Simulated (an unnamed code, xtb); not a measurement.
CFS2+: which of two isomers lies lower

Structure I: `FC1=[S+]S1`, a singlet. Structure II: `FSC#[S+]`, a singlet. Both are isolated ions in the gas phase, relaxed with PBE0-D3(BJ)/def2-SVP.

I (Å):

```xyz
4

C     0.4780    0.2940   -0.2509
F     1.1683    1.0629    0.4509
S    -1.0206    0.3263   -0.9649
S     0.6399   -1.2273   -0.8958
```

II (Å):

```xyz
4

C    -0.1017    0.1294    0.6323
F     2.2159   -0.2615   -0.1324
S    -1.1997    1.1639    0.6823
S     1.0475   -1.0460    0.6140
```

Energies in hartree; the thermal terms are from PBE0-D3(BJ)/def2-SVP harmonic frequencies (ideal gas, rigid rotor, one conformer each, 298.15 K, 1 atm) and include the zero-point energy:

```
                                I           II
E, CCSD(T)/def2-TZVPP  −932.858650  −932.862297
    zero-point energy     0.010391     0.009172
         H(298 K) − E     0.015206     0.014414
         G(298 K) − E    −0.016619    −0.019056
```

Work out ΔE, ΔE₀, ΔH and ΔG for I → II in kcal/mol (1 Eh = 627.51 kcal/mol) and the equilibrium ratio [II]/[I].

1. ΔE = −932.862297 − (−932.858650) = −0.003647 Eh = −2.29 kcal/mol.
2. ΔE₀ = ΔE + ΔZPE = −0.003647 + (−0.001219) Eh = −3.05 kcal/mol.
3. ΔH = ΔE + (−0.000792) Eh = −2.79 kcal/mol.
4. ΔG = ΔE + (−0.002437) Eh = −3.82 kcal/mol, so ΔS = (ΔH − ΔG)/T = +14.5 J/(mol K).
5. kT = 0.9442 mEh, so K = [II]/[I] = exp(−ΔG/kT) = exp(+6.44) ≈ 630.

Structure II is favoured at this temperature. An error of 1 kcal/mol in ΔG would change K by a factor of 5.4. HF/STO-3G, r2SCAN-D4/def2-SVP, PBE0-D3(BJ)/def2-SVP gave ΔE the other sign. Large T1 diagnostics make the coupled-cluster value less sure. Mirror images and further conformers aren't counted.

As drawn, II has 1 F–S, 1 C≡S in place of 1 C–F, 1 C=S, 1 S–S. Structure I has a 3-membered ring, II no ring.

Other levels gave ΔE = −8.8 (GFN2-xTB); +4.3 (HF/STO-3G, GFN2-xTB geometries); +3.7 (r2SCAN-D4/def2-SVP, GFN2-xTB geometries); +6.1 (PBE0-D3(BJ)/def2-SVP); −4.3 (HF/def2-TZVPP); −3.3 (MP2/def2-TZVPP) kcal/mol. The correlated steps freeze 12 core orbitals. Programs: unnamed code, xtb 6.7.1.

Wall time of the runs with 4 atoms in the input: unnamed code (10 runs), 0.1 to 14 s each. They ran on one thread of Intel Xeon 6975P-C (Granite Rapids). The times give a sense of scale. The hosts were shared with other jobs. The unnamed code was a development build.
